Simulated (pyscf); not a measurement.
Structures and frequencies: ωB97X-D3(BJ)/def2-SVP in PySCF.

**Question.** HO–Sb(OH)–OH + O=CH–OH -> O=CH–O–Sb(OH)–OH + H₂O
Surface: singlet. Broken: O–Sb, H–O. Formed: O–Sb, H–O. Give ΔE‡ and ΔE from ωB97M-D3(BJ)/def2-TZVP, relative to the separated reactants.

**Answer.** ΔE‡ = 39.7 kJ/mol, ΔE = -16.0 kJ/mol. Zero-point energy shifts the barrier by +7.2 kJ/mol. It is a four-centre exchange, with an imaginary mode of 158i cm⁻¹. On the reactant side the descent ends in a bound adduct, 56.5 kJ/mol under the separated species and 96.2 kJ/mol under the saddle at ωB97X-D3(BJ)/def2-TZVP. On the product side the descent ends in a complex, 25.1 kJ/mol under the separated species and 87.3 kJ/mol under the saddle at ωB97X-D3(BJ)/def2-TZVP. One saddle was located; it need not be the lowest between these sides. Elements past Kr carry the def2 core potentials, without spin-orbit coupling.
